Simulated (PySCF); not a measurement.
# Worked example for 1-propanethiol: proton affinity at atom S4

Structure: `CCCS` (C3H8S). Coordinates in Å; atoms count from 1 in this order:
```
C    -1.5776   -0.1581   -0.0422
C    -0.1090   -0.5387    0.0701
C     0.8215    0.6128   -0.2748
S     2.5902    0.1909   -0.2396
H    -1.8346    0.1520   -1.0678
H    -1.8301    0.6785    0.6290
H    -2.2302   -1.0037    0.2219
H     0.1214   -1.3905   -0.5907
H     0.1117   -0.8834    1.0953
H     0.6377    1.4818    0.3774
H     0.6451    0.9545   -1.3077
H     2.6541   -0.0989    1.0782
```

Energies: M06-2X/def2-TZVP (PySCF, density fitting, integration grid level 3) on PBE0-D3(BJ)/def2-SVP structures. Thermal corrections: PBE0-D3(BJ)/def2-SVP frequencies, unscaled, ideal gas at 298.15 K and 1 bar, quasi-RRHO entropy.

Step: `CCC[SH2+]` → `CCCS` + H⁺.

| species | charge | multiplicity | E / Eh |
| --- | --- | --- | --- |
| `CCC[SH2+]` | 1 | 1 | -517.607574 |
| `CCCS` | 0 | 1 | -517.297634 |

Thermal terms, products less reactant: Δ(H − E) = -21.38 kJ/mol, Δ(G − E) = -52.63 kJ/mol (the bare proton has no electronic energy, H = 5/2 RT). 1 Eh = 2625.50 kJ/mol.

Q: What are ΔE, ΔH and ΔG of this step?

A: ΔE = 0.309940 Eh = 813.75 kJ/mol; ΔH = 792.4 kJ/mol; ΔG = 761.1 kJ/mol, all in the gas phase at 298.15 K and 1 bar. The digits show the arithmetic; the method itself can be off by 10 kJ/mol or more.

Time and hardware: 3 timed runs behind this (inputs of 12 to 13 atoms) took 14 s to 7 min of wall time each, on one thread of Arm Neoverse V1. The hosts were shared with other jobs.
